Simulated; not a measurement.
Geometry (Å), basis STO-3G:
```xyz
8

C     -0.13468    -1.70254    -0.01347
C      0.62071    -0.59582    -0.00185
C      0.02614     0.67530     0.00522
H     -1.21651    -1.66781    -0.01784
H      0.33620    -2.67691    -0.01882
H      1.70530    -0.60536     0.00273
N     -0.43629     1.72086     0.01116
H     -0.84392     2.64243     0.01639
```

Output of a run of the program:

```
WARN dft: RAYON_NUM_THREADS=4 ignored (pool sized by the plan → 4); use --threads N
Functional definition: PBE0
integrals: 0.01 GiB planned
326 factors; integrals over basis functions are off by at most 3.1e-5 eV
mean field: 0.08 GiB planned
mean field evaluation 1: about -4593.4888 eV, gradient 1.4e1 eV
mean field evaluation 2: about -4593.0728 eV, gradient 2.0e1 eV
mean field evaluation 4: about -4594.0133 eV, gradient 7.6e-1 eV
mean field evaluation 8: about -4593.9143 eV, gradient 3.0e-2 eV
mean field -4593.91431980 eV, -168.8232373858 hartree, gradient 4.0e-5 eV, S^2 0.000000; 0 other end points of the search recorded, 0 dependent functions left out
reference -4593.91433634 eV, -168.8232379936 hartree; 14, 14 occupied and 10, 10 virtual orbitals, 326 factors
Total energy: -4593.91433634 eV, -168.8232379936 hartree
```

**Question.** Write an input that produces this run.

**Answer.** Several could match; the one computed here: 
Input:
```yaml
crystal:
  periodic: [false, false, false]
  atoms:
    - {symbol: C, position_ang: [-0.13468339, -1.70254242, -0.01346726]}
    - {symbol: C, position_ang: [0.62070568, -0.59582440, -0.00184907]}
    - {symbol: C, position_ang: [0.02614069, 0.67530082, 0.00522470]}
    - {symbol: H, position_ang: [-1.21651456, -1.66781317, -0.01784364]}
    - {symbol: H, position_ang: [0.33619508, -2.67690930, -0.01882473]}
    - {symbol: H, position_ang: [1.70529948, -0.60535527, 0.00272993]}
    - {symbol: N, position_ang: [-0.43629138, 1.72086322, 0.01115740]}
    - {symbol: H, position_ang: [-0.84391818, 2.64243120, 0.01638639]}
basis:
  gaussian:
    orbitals: STO-3G
hamiltonian:
  xc: {name: PBE0}
total_charge: 1
```
